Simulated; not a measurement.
A calculation on HgI2 (P4₂/nmc, No. 137) returned lattice constant a 4.405 Å, lattice parameter c 12.330 Å, equilibrium volume per atom 39.87 Å³/atom.

Question: Which level of theory produced these numbers?
A) r²SCAN
B) r²SCAN+rVV10
C) PBE-D4
D) PBE

Answer: C, PBE-D4

The others give: r²SCAN 4.450 Å, 13.006 Å, 42.93 Å³/atom; r²SCAN+rVV10 4.399 Å, 12.469 Å, 40.21 Å³/atom; PBE 4.513 Å, 13.930 Å, 47.28 Å³/atom.

Unless a cell is named, each level is at its own relaxed cell (PBE 47.28, PBE-D4 39.87, r²SCAN 42.93, r²SCAN+rVV10 40.21 Å³/atom).

Caveats: the relaxation could not lower the start's symmetry, so the cell can be a saddle point above a distorted one (r²SCAN, r²SCAN+rVV10, PBE, PBE-D4). The program's density-functional and Hartree–Fock values are scalar-relativistic unless marked +SOC, with PAW data made under PBE.
